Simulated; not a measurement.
A set of cells, compared by their lattice constants.

Cell A: MnAlGe (P4/nmm), 6 atoms in the cell; this is a cell from a database of computed structures that this text hasn't matched to a measured one; spin state with PBE: parallel moments, net moment 3.8 μB a cell, k-point mesh 10×10×6 on the run's own vectors.
```yaml
crystal:
  lattice:
    - [3.88989, 0.00000, 0.00000]
    - [0.00000, 3.88989, 0.00000]
    - [0.00000, 0.00000, 5.91249]
  atoms:
    - { symbol: Mn, position: [0.50000, 0.50000, 0.00000] }
    - { symbol: Mn, position: [0.00000, 0.00000, 0.00000] }
    - { symbol: Al, position: [0.00000, 0.50000, 0.70596] }
    - { symbol: Al, position: [0.50000, 0.00000, 0.29404] }
    - { symbol: Ge, position: [0.50000, 0.00000, 0.72227] }
    - { symbol: Ge, position: [0.00000, 0.50000, 0.27773] }
```

Cell B: MnGaGe (P4/nmm), 6 atoms in the cell; this is a cell from a database of computed structures that this text hasn't matched to a measured one; spin state with PBE: parallel moments, net moment 3.9 μB a cell, k-point mesh 8×8×6 on the run's own vectors.
```yaml
crystal:
  lattice:
    - [3.93829, 0.00000, 0.00000]
    - [0.00000, 3.93829, 0.00000]
    - [0.00000, 0.00000, 5.87686]
  atoms:
    - { symbol: Mn, position: [0.00000, 0.00000, 0.00000] }
    - { symbol: Mn, position: [0.50000, 0.50000, 0.00000] }
    - { symbol: Ga, position: [0.00000, 0.50000, 0.70508] }
    - { symbol: Ga, position: [0.50000, 0.00000, 0.29492] }
    - { symbol: Ge, position: [0.00000, 0.50000, 0.27815] }
    - { symbol: Ge, position: [0.50000, 0.00000, 0.72185] }
```

Computed with an electronic-structure code (plane waves, PAW), the program's default PAW set. Each column's cells are at rest at that level. No structure search was made; lower ones may exist. The meshes named are those of the closing points. Distinct lengths of the conventional cell; for sheets those of the run's cell.

Values (Å):

| system | PBE | r2SCAN (own geometry) |
|---|---|---|
| A | 3.890, 5.912 | 3.858, 5.980 |
| B | 3.938, 5.877 | 4.017, 5.889 |

With PBE the first length of B exceeds that of A by 0.048 Å. With r2SCAN (own geometry) the first length of B exceeds that of A by 0.159 Å. The r2SCAN cells differ in spin state too: the moments are parallel in both, but each Mn carries about 2.5 μB in A and 3.3 μB in B, against 1.9 and 2.0 μB with PBE. All runs started from parallel moments of 2 μB on Mn, and no other starting moments are compared here, so the r2SCAN difference holds for these spin states only.

The program is a quantum-chemistry and plane-wave code.
